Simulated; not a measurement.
Elastic constant C12 of 1T (CdI2-type) ZrS2 at several levels of theory

No measured value is used here.

| level (code) | value (GPa) | cell (Å³/atom) |
|---|---|---|
| LDA | ? | 21.09 |
| PBE | 21.4 | 26.54 |
| PBEsol | 25.0 | 22.36 |
| PBE-D3(BJ) | 26.5 | 21.81 |
| PBE-D4 | 26.3 | 22.36 |
| r²SCAN | 26.2 | 23.98 |
| r²SCAN+rVV10 | ? | 22.84 |
| HSE06-D3(BJ) | 29.0 | 21.37 |

Fill in the missing entries.


- LDA, value (GPa): 27.7
- r²SCAN+rVV10, value (GPa): 28.5

LDA: LDA has no dispersion term either, though it tends to give short spacings of layers, chains or molecules. PBE, PBEsol, r²SCAN: the cell comes from a level without a dispersion term, which matters for the spacing of layers, chains or molecules. PBE-D3(BJ), PBE-D4, HSE06-D3(BJ): the dispersion coefficients are held fixed in the derivatives. Each level is taken at its own relaxed cell. Cutoffs differ between the levels. The program's density-functional and Hartree–Fock values are scalar-relativistic unless marked +SOC, with PAW data made under PBE.
